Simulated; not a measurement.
A nudged elastic band was laid between two geometries of BClFH + H (5 atoms, charge 0, multiplicity 2).

Computed with UKS PBE0-D4/def2-SVP.

| Item | Value |
| --- | --- |
| movable images | 5 |
| climbing image | yes |
| spring | 5.0 eV/Å² |
| optimiser | quadratic models (default) |
| start path | through a guess of the saddle point |
| force threshold | 0.05 eV/Å |
| iteration limit | 60 |
| end points | relaxed |

Image 0:

```xyz
5
Properties=species:S:1:pos:R:3
B 0.002 0.000 -0.208
Cl -0.009 0.000 1.537
H 1.037 0.000 -0.820
F -1.143 0.000 -0.847
H 0.000 0.000 4.973
```

Image 6:

```xyz
5
Properties=species:S:1:pos:R:3
B -0.080 0.400 -0.164
Cl 0.782 0.086 2.519
H 0.870 -0.214 -0.611
F -1.225 -0.194 0.074
H -0.459 -0.078 2.817
```

(1) Which bonds break or form, and what moves?

(2) Give the energies along the band, and the barrier.

(3) What is the geometry of the highest image?

(4) What are the harmonic wavenumbers there?

Answers

(1) Bonds broken: B1–Cl2. Bonds formed: Cl2–H5. BClFH + H becomes BFH + ClH.

(2) The forces met the threshold. The highest image is number 3 of 0 to 6, 110.1 kJ/mol above the first end and 19.1 kJ/mol above the last; the last end lies 90.9 kJ/mol above the first. A vibrational analysis at the climbing image gives one clearly imaginary mode, 416i cm⁻¹: a first-order saddle point.

```json
{"image": "0", "path coordinate (Å)": "0.00", "energy (kJ/mol)": "0.0", "B1–Cl2 (Å)": "1.75", "Cl2–H5 (Å)": "3.44"}
{"image": "1", "path coordinate (Å)": "1.14", "energy (kJ/mol)": "-0.1", "B1–Cl2 (Å)": "1.75", "Cl2–H5 (Å)": "3.53"}
{"image": "2", "path coordinate (Å)": "2.27", "energy (kJ/mol)": "0.8", "B1–Cl2 (Å)": "1.74", "Cl2–H5 (Å)": "2.95"}
{"image": "3", "path coordinate (Å)": "3.41", "energy (kJ/mol)": "110.1", "B1–Cl2 (Å)": "2.01", "Cl2–H5 (Å)": "1.37"}
{"image": "4", "path coordinate (Å)": "3.97", "energy (kJ/mol)": "92.6", "B1–Cl2 (Å)": "2.72", "Cl2–H5 (Å)": "1.29"}
{"image": "5", "path coordinate (Å)": "4.54", "energy (kJ/mol)": "91.5", "B1–Cl2 (Å)": "2.84", "Cl2–H5 (Å)": "1.29"}
{"image": "6", "path coordinate (Å)": "5.10", "energy (kJ/mol)": "90.9", "B1–Cl2 (Å)": "2.84", "Cl2–H5 (Å)": "1.29"}
```

(3) 
```xyz
5
Properties=species:S:1:pos:R:3:forces:R:3
B 0.020 0.246 0.080 0.00 0.00 0.00
Cl 0.044 0.596 2.064 0.00 0.00 0.00
H 1.036 -0.324 -0.240 0.00 0.00 0.00
F -1.182 -0.151 -0.310 0.00 0.00 0.00
H -0.030 -0.367 3.042 0.00 0.00 0.00
```

(4) 416i, 252, 361, 440, 772, 994, 1269, 1922, 2632 cm⁻¹.

Run time: 110 s on 1 thread of Intel(R) Xeon(R) 6975P-C (Granite Rapids), on a shared host, peak memory 0.14 GiB.
